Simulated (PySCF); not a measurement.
Stepwise substitution at one centre (B Cl-CH3). Gas-phase values, no solvent. Strings in code marks are SMILES.

Computed with PBE0-D4/def2-TZVP in PySCF. All candidates: neutral, multiplicity 1. Excitations are Tamm–Dancoff values on a coarser integration grid. The basis has no diffuse functions, so Rydberg states are missing or too high.

- LUMO: -0.67 eV
- HOMO: -8.28 eV
- T1 excitation (TDA): 5.46 eV

Question: Say which member has these values.
A. `CB(C)C`
B. `CB(Cl)Cl`
C. `ClB(Cl)Cl`
D. `CB(C)Cl`

Answer: D, `CB(C)Cl`. The others give `CB(Cl)Cl`: -1.22 eV, -8.94 eV, 5.76 eV; `ClB(Cl)Cl`: -1.69 eV, -9.09 eV, 5.52 eV; `CB(C)C`: -0.11 eV, -8.49 eV, 5.92 eV
